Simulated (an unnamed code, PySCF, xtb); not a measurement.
Bonds broken one at a time in the series CF3-X. All species are isolated molecules in the gas phase. One relaxed conformer stands for each flexible species; it need not be the lowest. Strings in code marks are SMILES.

Quantity: homolytic bond dissociation enthalpy at 298 K (no spin–orbit term), in kcal/mol. Enthalpy corrections at 298 K come from GFN2-xTB frequencies (xtb).

Level 1: frozen-core CCSD(T)/def2-TZVPP // B3LYP-D3(BJ)/def2-TZVP (unnamed code)
Level 2: PBE-D3(BJ)/def2-TZVP // B3LYP-D3(BJ)/def2-TZVP (PySCF)
Level 3: PBE/6-31G* // B3LYP-D3(BJ)/def2-TZVP (PySCF)
Level 4: HF/3-21G // B3LYP-D3(BJ)/def2-TZVP (PySCF)

```
species                                                           level 1  level 2  level 3  level 4
----------------------------------------------------------------  -------  -------  -------  -------
F–C bond of `FC(F)(F)Cl`, giving `F[C](F)Cl` and `[F]`              120.7    124.2    129.9     74.9
F–C bond of `F[C](F)(F)[GeH3]`, giving `F[C](F)[GeH3]` and `[F]`    118.8    123.2      ___     74.3
C–Br bond of `FC(F)(F)Br`, giving `F[C](F)F` and `[Br]`               ___     74.9     75.9     32.4
C–Se bond of `FC(F)(F)[SeH]`, giving `F[C](F)F` and `[SeH]`          65.9     67.6     68.4      ___
C–C bond of `CC(F)(F)F`, giving `F[C](F)F` and `[CH3]`              101.6     99.4      ___      ___
```

Question: Fill in the missing entries.

Answer: 
- F–C bond of `F[C](F)(F)[GeH3]`, giving `F[C](F)[GeH3]` and `[F]`, level 3: 128.9
- C–Br bond of `FC(F)(F)Br`, giving `F[C](F)F` and `[Br]`, level 1: 71.5
- C–Se bond of `FC(F)(F)[SeH]`, giving `F[C](F)F` and `[SeH]`, level 4: 34.3
- C–C bond of `CC(F)(F)F`, giving `F[C](F)F` and `[CH3]`, level 3: 102.6
- C–C bond of `CC(F)(F)F`, giving `F[C](F)F` and `[CH3]`, level 4: 79.5
